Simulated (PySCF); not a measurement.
From one molecule to another.

First species: C₄H₅N.
Cartesian coordinates in Å at the PBE0-D3(BJ)/def2-TZVP level; atoms count from 1:
```xyz
10
C4H5N angstrom
N      2.7175   -0.5896   -0.3350
C      1.6530   -0.4069    0.0628
C      0.3259   -0.1792    0.5469
C     -0.5042    0.9112   -0.0838
C     -0.8439   -0.5130   -0.3452
H      0.2076   -0.3456    1.6106
H     -0.0421    1.4801   -0.8793
H     -1.1364    1.4825    0.5828
H     -0.6148   -0.9219   -1.3201
H     -1.7130   -0.9377    0.1393
```

Second species: Cyclopropylisocyanide, C₄H₅N.
Geometry (PBE0-D3(BJ)/def2-TZVP, Å), atoms numbered from 1 in this order:
```
atom  x, y, z in Å
C1     2.655   -0.750   -0.311
N2     1.587   -0.491    0.078
C3     0.312   -0.188    0.543
C4    -0.441    0.940   -0.094
C5    -0.867   -0.473   -0.338
H6     0.202   -0.339    1.610
H7     0.058    1.460   -0.900
H8    -1.040    1.563    0.557
H9    -0.652   -0.902   -1.308
H10   -1.764   -0.841    0.142
```

Levels: B97-2/pcSseg-2 for dipole moment, HOMO energy, LUMO energy and HOMO–LUMO gap; PBE0-D3(BJ)/def2-TZVP for rotational constant A and rotational constant C. Geometries: PBE0-D3(BJ)/def2-TZVP. All species are isolated and taken at one optimised geometry, non-relativistic unless stated. Electronic properties by PySCF.

Problem. Which has the higher rotational constant C?

Solution. The second: 3.537 GHz against 3.310 GHz, a difference of 0.227 GHz.

Problem. Which of the two has the higher HOMO energy, and by how much?

Solution. The second: -8.20 eV against -8.29 eV, a difference of 0.09 eV.

Problem. Which has the higher dipole moment?

Solution. The first: 4.40 D against 4.05 D, a difference of 0.35 D.

Problem. Which of the two has the higher rotational constant A, and by how much?

Solution. The second: 16.142 GHz against 16.079 GHz, a difference of 0.063 GHz.

Problem. Which has the higher LUMO energy?

Solution. The second: 0.18 eV against 0.11 eV, a difference of 0.07 eV.

On the first: The dipole equals about 14.7 × 10⁻³⁰ C·m (1 D = 3.33564 × 10⁻³⁰ C·m). A dipole of 4.40 D is allowed in Cs, and pure rotational transitions are dipole-allowed. Isolated species at its PBE0-D3(BJ)/def2-TZVP geometry, gas phase.

On the second: In atomic units the dipole is 1.59 e·bohr (1 au = 2.5417 D). Isolated species at its PBE0-D3(BJ)/def2-TZVP geometry, gas phase.

Wall-clock times with 10 atoms in the input: B97-2/pcSseg-2 NMR shielding (2 runs), 14 to 38 s each; PBE0-D3(BJ)/def2-TZVP geometry optimisation (2 runs), 55 s to 2.6 min each. They ran on one thread of Arm Neoverse N1 or Intel Xeon 6975P-C. Each time covers all that its run computed. The hosts were shared with other jobs.
